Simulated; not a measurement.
C3H3, charge +1, singlet, at a GFN2-xTB geometry of the parent state (a state made from the parent by changing its charge); HF/aug-cc-pVDZ run with an electronic-structure code.

Here is a job for the program.
Input:
```yaml
crystal:
  periodic: [false, false, false]
  atoms:
    - {symbol: C, position_ang: [0.01518375, -0.05215635, 0.80692694]}
    - {symbol: C, position_ang: [0.00358775, -0.76678282, -0.60757516]}
    - {symbol: C, position_ang: [-0.01975703, 0.56152495, -0.52766124]}
    - {symbol: H, position_ang: [0.93576145, -0.00004142, 1.42844009]}
    - {symbol: H, position_ang: [-0.88424711, -0.03395622, 1.46049464]}
    - {symbol: H, position_ang: [-0.04560120, 1.57848298, -0.91907802]}
basis:
  gaussian:
    orbitals: aug-cc-pVDZ
hamiltonian:
  xc: hf
total_charge: 1
```

The log (banner, timings and long lists left out):

```
Functional definition: HF
1056 factors; their error is unknown
mean field evaluation 1: about -3120.0183 eV, gradient 3.7e1 eV
mean field evaluation 2: about -3121.5963 eV, gradient 3.0e1 eV
mean field evaluation 4: about -3123.6924 eV, gradient 2.0e0 eV
mean field evaluation 8: about -3123.7374 eV, gradient 2.4e-1 eV
mean field evaluation 16: about -3120.1377 eV, gradient 3.7e1 eV
mean field evaluation 32: about -3123.8480 eV, gradient 1.8e-5 eV
mean field evaluation 64: about -3123.7789 eV, gradient 7.7e-1 eV
mean field evaluation 96: about -3122.7672 eV, gradient 9.4e0 eV
mean field evaluation 128: about -3123.7388 eV, gradient 6.5e-2 eV
mean field -3123.84800949 eV, -114.7992969286 hartree, gradient 1.2e-5 eV, S^2 0.000000; 4 other end points of the search recorded, 0 dependent functions left out
reference -3123.84800949 eV, -114.7992969286 hartree; 10, 10 occupied and 86, 86 virtual orbitals, 1056 factors
Total energy: -3123.84800949 eV, -114.7992969286 hartree
```
